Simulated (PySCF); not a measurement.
# UCCSD(T)/STO-3G run of BH3O− (SMILES [BH2-]O)

What is the energy change on altering one bond length of BH3O− at UCCSD(T)/STO-3G? Input form: a Python script.

The results are computed with PySCF 2.14.0.

8 further runs of the same task are left out: 8 set aside as unsound or not needed.

### 1 The system as given

BH3O−: 5 atoms, total charge -1, spin state doublet. As SMILES, `[BH2-]O`. Geometry: relaxed at GFN2-xTB.

Bond lengths: B1–O2 1.527 Å, B1–H3 1.267 Å, B1–H4 1.267 Å, O2–H5 0.963 Å. Angles: B1–O2–H5 108.2°, O2–B1–H3 111.7°, O2–B1–H4 111.8°, H3–B1–H4 109.5°.

### 2 A single-point energy at UCCSD(T)/STO-3G

Input file calc.py:

```python
from pyscf import gto, scf, cc

mol = gto.Mole()
mol.atom = '''
B   -0.558550  -0.234200   0.180320
O    0.255120   1.054670   0.280220
H    0.033680  -1.207330   0.735040
H   -0.823360  -0.530130  -1.022660
H    1.093110   0.916990  -0.172930
'''
mol.max_memory = 1860
mol.verbose = 3
mol.spin = 1
mol.basis = 'sto-3g'
mol.charge = -1
mol.build()

mf = scf.UHF(mol)
mf.conv_tol = 1e-10
mf.kernel()
if not mf.converged:
    mf = mf.newton().run(mf.mo_coeff, mf.mo_occ)

mycc = cc.CCSD(mf, frozen=2)
mycc.kernel()
e_t = mycc.ccsd_t()
e_tot = mycc.e_tot + e_t
print('E = %.10f Eh' % e_tot)
```

The run is started by

```
$ OMP_NUM_THREADS=1 python calc.py
```

The program printed:

```text
converged SCF energy = -99.7346517863651  <S^2> = 0.75599067  2S+1 = 2.0059817
E(UCCSD) = -99.82198118459071  E_corr = -0.0873293982256398
UCCSD(T) correction = -0.000867832203456455
E = -99.8228490168 Eh
```

It took 0.68 s on 1 thread of Intel Xeon 6975P-C (Granite Rapids), shared host; peak memory 0.1 GiB.

### 3 The distorted shape, same level

Input file run.py:

```python
from pyscf import gto, cc

mol = gto.Mole()
mol.atom = '''
B     -1.269214     0.933537    -0.485333
O     -0.455544     2.222407    -0.385433
H      0.033680    -1.207330     0.735040
H     -1.534024     0.637607    -1.688313
H      0.382446     2.084727    -0.838583
'''
mol.basis = 'sto-3g'
mol.max_memory = 1860
mol.spin = 1
mol.verbose = 3
mol.charge = -1
mol.build()

mf = mol.UHF()
mf.conv_tol = 1e-10
mf.kernel()
if not mf.converged:
    mf = mf.newton().run(mf.mo_coeff, mf.mo_occ)

mycc = cc.CCSD(mf, frozen=2)
mycc.kernel()
e_t = mycc.ccsd_t()
etot = mycc.e_tot + e_t
print('E(%s) = %.9f' % ('CCSD(T)', etot))
```

The run is started by

```
$ OMP_NUM_THREADS=1 python run.py
```

The program printed:

```text
converged SCF energy = -99.534593122025  <S^2> = 1.3072753  2S+1 = 2.4958168
E(UCCSD) = -99.6267528588676  E_corr = -0.09215973684256486
UCCSD(T) correction = -0.00364884156742248
E(CCSD(T)) = -99.630401700
```

It took 0.83 s on 1 thread of Intel Xeon 6975P-C (Granite Rapids), shared host; peak memory 0.12 GiB.

### 4 Outcome

Level: UCCSD(T)/STO-3G, 2 core orbitals frozen.

| quantity | value |
| --- | --- |
| first shape: total energy | -99.82285 Eh |
| first shape: HOMO energy (Hartree–Fock orbitals) (highest over α and β) | 2.84 eV |
| first shape: LUMO energy (Hartree–Fock orbitals) (lowest over α and β) | 19.16 eV |
| first shape: correlation energy (2 core orbitals frozen) | -88.2 mEh |
| first shape: (T) correction | -0.87 mEh |
| first shape: ⟨S²⟩ of the reference determinant | 0.756 |
| first shape: T1 diagnostic | 0.008 |
| distorted shape: total energy | -99.63040 Eh |
| distorted shape: HOMO energy (Hartree–Fock orbitals) (highest over α and β) | 4.59 eV |
| distorted shape: LUMO energy (Hartree–Fock orbitals) (lowest over α and β) | 13.67 eV |
| distorted shape: correlation energy (2 core orbitals frozen) | -95.8 mEh |
| distorted shape: (T) correction | -3.65 mEh |
| distorted shape: ⟨S²⟩ of the reference determinant | 1.307 |
| distorted shape: T1 diagnostic | 0.086 |
| energy change with the B1–H3 bond stretched from 1.267 to 2.787 Å | 5.237 eV |

What this shows: With the B1–H3 bond stretched from 1.267 to 2.787 Å the energy rises by 5.24 eV (505 kJ/mol). The first shape isn't relaxed at this level, so the change isn't measured from a minimum. The minimal basis adds a large error of its own. The triples (first shape) make up 1.0 % of the correlation energy. The HOMO (first shape) lies at positive energy, 2.84 eV: the electron is unbound at this level or held by a compact basis; values depend on the basis. ⟨S²⟩ (distorted shape) is 1.31 where a pure doublet has 0.75: the reference is spin-contaminated. The T1 diagnostic (distorted shape) of 0.086 is above the customary mark for such species, so a single reference may not serve. The triples (distorted shape) make up 3.8 % of the correlation energy.
